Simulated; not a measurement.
**What a trial cell of Ir3Pd relaxes into**

Computed with DFT PBE, scalar-relativistic, plane waves, PAW.

Ir3Pd was placed on the Na3As structure type (P6_3/mmc, No. 194), with Pd in place of As, Ir in place of Na, at a guessed volume.

Input of the last, converged step (default PAW datasets):

```yaml
crystal:
  lattice:
    - [4.2998181701, 0.0, 0.0]
    - [-2.1499090851, 3.723751767, 0.0]
    - [0.0, 0.0, 8.0190383181]
  atoms:
    - { symbol: Pd, position: [0.3333333333, 0.6666666667, 0.25] }
    - { symbol: Pd, position: [0.6666666667, 0.3333333333, 0.75] }
    - { symbol: Ir, position: [0.0, 0.0, 0.25] }
    - { symbol: Ir, position: [0.0, 0.0, 0.75] }
    - { symbol: Ir, position: [0.3333333333, 0.6666666667, 0.5921024104] }
    - { symbol: Ir, position: [0.6666666667, 0.3333333333, 0.0921024104] }
    - { symbol: Ir, position: [0.3333333333, 0.6666666667, 0.9078975896] }
    - { symbol: Ir, position: [0.6666666667, 0.3333333333, 0.4078975896] }
basis:
  ecutwfc: 420
kpoints:
  mp_grid: { grid: [12, 12, 6] }
hamiltonian:
  xc: pbe
scf:
  occupations: { method: gaussian, width: 0.1 }
output:
  forces: true
  stress: true
  eigenvalues: true
relax:
  adjacent_minimum: "off"
  f_tol: 0.01
  max_steps: 80
  cell: { stress_tol: 0.05 }
```

Launched as:

```bash
dft run input.yaml --threads 1 --pin off --max-ram 2560MiB --backend cpu --events-out ev --progress --plain --runs-dir out
```

Time: 4.5 min on 1 thread of Arm Neoverse V2, with other jobs on the host, peak memory 0.79 GiB.

End of the output:

```
SCF converged after 8 iterations
Free energy (F): -85551.920806 eV
Harris-Foulkes:  -85551.920806 eV  (|F-HF|=1.46e-11)
Internal energy: -85551.856905 eV  (E = F + TS)
E sigma→0 (E₀):  -85551.888856 eV
Entropy (-TS):   -0.063901 eV (-7.988 meV/atom)
Fermi energy:    20.943218 eV
--- Per-component energies (eV) ---
  E_band       = -1186.290751
  E_kinetic    = 4755.031380
  E_local      = -11874.289120  (includes V_loc(G=0)·N_el)
  E_nonlocal   = 871.799611
  E_hartree    = 4662.682932
  E_xc         = -1939.147649
  E_vxc        = -2215.641124  (∫ρ·V_xc dr)
  E_paw        = -62839.750196  (= ΣΔE_a)
  E_vpaw       = -2048.558184  (= ΣTr[D̂ρ^β])
  E_aug_tail   = 0.000824  (compensation charges beyond the density's cutoff)
  E_ewald      = -19188.184686
  E_smearing   = -0.063901  (= −TS)
  E_closure    = 0.000000  (closes the sum)
  Σ components = -85551.920806   (vs F -85551.920806, Δ=0.00e0)
--- Forces (eV/Å), atoms counted from 1 ---
  atom   1  Pd     0.00000000     0.00000000     0.00000000
  atom   2  Pd     0.00000000     0.00000000     0.00000000
  atom   3  Ir     0.00000000     0.00000000     0.00000000
  atom   4  Ir     0.00000000     0.00000000     0.00000000
  atom   5  Ir     0.00000000     0.00000000     0.00001826
  atom   6  Ir     0.00000000     0.00000000     0.00001826
  atom   7  Ir     0.00000000     0.00000000    -0.00001826
  atom   8  Ir     0.00000000     0.00000000    -0.00001826
  max |Σ_I F_I| component: 1.10e-17 eV/Å
--- Stress (GPa, compression-positive) ---
        0.002240       0.000000       0.000000
        0.000000       0.002240       0.000000
        0.000000       0.000000      -0.001913
  P = ⅓ Tr σ = 0.0009 GPa (0.009 kbar)
--- Relaxed structure (5 steps of the walk, 4 accepted, 1 SCFs on fresh bases) ---
  F+E_penalty+E_count = -85551.92080579 eV   max|allowed force component| = 1.826e-5 eV/Å   (the final SCF, on the basis selected at the relaxed cell)
  cell:  # Å, volume = 128.1275 Å³
    - [4.304994, 0.000000, 0.0]
    - [-2.152497, 3.728234, 0.0]
    - [0.0, 0.0, 7.983008]
  atoms:
    - { symbol: Pd, position: [0.333333, 0.666667, 0.25] }
    - { symbol: Pd, position: [0.666667, 0.333333, 0.750000] }
    - { symbol: Ir, position: [0.000000, 0.000000, 0.25] }
    - { symbol: Ir, position: [0.000000, 0.000000, 0.750000] }
    - { symbol: Ir, position: [0.333333, 0.666667, 0.591116] }
    - { symbol: Ir, position: [0.666667, 0.333333, 0.091116] }
    - { symbol: Ir, position: [0.333333, 0.666667, 0.908884] }
    - { symbol: Ir, position: [0.666667, 0.333333, 0.408884] }
```

Total energies depend on the potentials used, so only differences within one code and one set of settings carry meaning.

The result has space group P6_3/mmc (No. 194). Around Pd lie 3 Ir at 2.49 Å and 8 Ir at 2.72–2.79 Å; around Ir on Wyckoff site b (2 atoms of the primitive cell) lie 3 Pd at 2.49 Å and 6 Ir at 2.79 Å; Ir on Wyckoff site f (4 atoms of the primitive cell) is coordinated by 1 Ir at 2.54 Å, 4 Pd at 2.72–2.79 Å and 6 Ir at 2.79–2.88 Å.

Against the elements it lies at 0.71 eV/atom. Energies over the elements count from the elements' standard structures at the same level, with no empirical corrections.

For metals, differences of a few meV/atom aren't resolved. Spin–orbit coupling is left out.

Symmetry constrained the relaxation, so the result can be a saddle point.